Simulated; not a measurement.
Trial structure: [H2Si]+ (intended: bonds Si1–H2, Si1–H3), every atom displaced at random, sigma 0.40 A.

```xyz
3

Si     0.2164     0.3836    -0.6794
H     -1.3670     0.4560     0.2284
H      1.1507    -0.8396     0.4511
```
Charge +1, spin multiplicity 2.

Question: Does this structure survive relaxation with frozen-core MP2/def2-TZVP, unrestricted as run, and what comes out?

Answer: After 6 energy evaluations the energy has fallen by 42.7 kcal/mol and the intended bonds are there. Against the start: Newly counted as bonds: Si1–H2 (1.83 → 1.48 Å), Si1–H3 (1.91 → 1.48 Å). The end point (C2v): minimum.

Final geometry:
```xyz
3

Si     0.1478     0.2245    -0.4111
H     -1.2096     0.4664     0.1133
H      1.0619    -0.6909     0.2979
```

At the end point <S²> of the reference = 0.76. Bonds are judged by distance (1.2 times the sum of covalent radii, 1.32 for bridging hydrogen, 1.5 where pieces are held stiffly; atoms across a flat four-ring of two O, N, S or halogen bridges, and doubly bridged s-block atoms, are not joined).
